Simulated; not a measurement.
What a trial cell of CaNi relaxes into

Method: DFT PBE, scalar-relativistic, plane waves, PAW. Cutoff 420 eV, Γ-centred k mesh, Gaussian smearing, no spin polarisation in the final step.

CaNi was placed on the zinc blende structure type (F-43m, No. 216), with Ca in place of Zn, Ni in place of S, at a guessed volume.

```xyz
2
Lattice="0.0000 2.7711 2.7711 2.7711 0.0000 2.7711 2.7711 2.7711 0.0000" Properties=species:S:1:pos:R:3 pbc="T T T"
Ca    0.0000    0.0000    0.0000
Ni    4.1566    4.1566    4.1566
```

Cell and atoms relax at zero pressure; the relaxation can't lower the symmetry of the start. After a coarse first stage the cell is made exact in the group found at 0.06 Å.

Energies over the elements count from the elements' standard structures at the same level, with no empirical corrections.

Problem. Which crystal results?

Solution. It keeps F-43m (No. 216). The result has the zinc blende structure. Conventional cell: a = 6.236 Å. Ca is coordinated by 4 Ni at 2.70 Å; Ni has 4 Ca at 2.70 Å.

Space group F-43m (No. 216). a = 6.236 Å, b = 6.236 Å, c = 6.236 Å, α = 90.00°, β = 90.00°, γ = 90.00°
| atom | site | symmetry | x | y | z |
| --- | --- | --- | --- | --- | --- |
| Ca | 4a | -43m | 0.0000 | 0.0000 | 0.0000 |
| Ni | 4c | -43m | 0.2500 | 0.2500 | 0.2500 |

Problem. What are its volume, energy, density and gap?

Solution. The volume per atom is 30.31 Å³, the density is 2.71 g/cm³ and the energy over the elements is 0.742 eV/atom. The gap on the 10×10×10 mesh is 0.21 eV.

The final run used a 10×10×10 mesh on its 2-atom cell and 0.01 eV smearing. A structure relaxed within its symmetry needn't be a true minimum.

Cost: 3 runs of about 0.46 core-minutes in all, on Intel Xeon 6975P-C (Granite Rapids) (shared hosts).